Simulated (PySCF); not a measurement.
What binds to water, and how strongly

Gas-phase complexes of water, each in one structure from a short search with a few starts, optimised by PBE0-D3(BJ)/def2-SVPD or PBE0-D3(BJ)/def2-TZVPD; other ways of binding may lie lower. Energies in kcal/mol, CCSD(T) at its estimated basis limit, counterpoise-corrected (PySCF): interaction is complex less parts frozen as they stand in it. Contacts are written partner···water; electrostatic, Pauli and orbital are terms of the uncorrected MP2 energy, whose rest is dispersion or correlation. The CCSD(T) estimate is Hartree-Fock/aug-cc-pVQZ, plus the MP2 correlation part extrapolated as X⁻³ from aug-cc-pVTZ and aug-cc-pVQZ, plus CCSD(T) less MP2 in aug-cc-pVDZ; noble-gas cores are frozen. It isn't the exact limit.

2 other partners are left out, for which the search missed the form known or expected to bind best.

Frequency runs check only 2 of the 5 structures; these show no clear imaginary mode. 2 further partners within 0.25 kcal/mol of a listed one are not ranked.

Problem. Order these partners of water by interaction energy, strongest first: hydrogen fluoride, sulfur difluoride, cyanide, formic acid, fluoromethane.

Solution. cyanide (-16.5), formic acid (-11.0), hydrogen fluoride (-8.9), sulfur difluoride (-4.4), fluoromethane (-3.9).
```tsv
partner	contact	distance (Å)	interaction	electrostatic	Pauli	orbital
cyanide	N···H	1.75	-16.5	-24.1	21.2	-11.1
formic acid	H···O	1.74	-11.0	-22.9	24.5	-9.4
hydrogen fluoride	H···O	1.67	-8.9	-15.5	14.5	-6.8
sulfur difluoride	S···O	2.61	-4.4	-11.1	13.0	-4.0
fluoromethane	F···H	2.01	-3.9	-5.4	4.2	-1.2
```

Run times: 9 timed runs behind this (inputs of 5 to 8 atoms) needed 13 s to 6.1 min of wall time each (median 2.4 min), on one thread of various AMD EPYC, Arm Neoverse and Intel Xeon processors. The hosts were shared with other jobs.
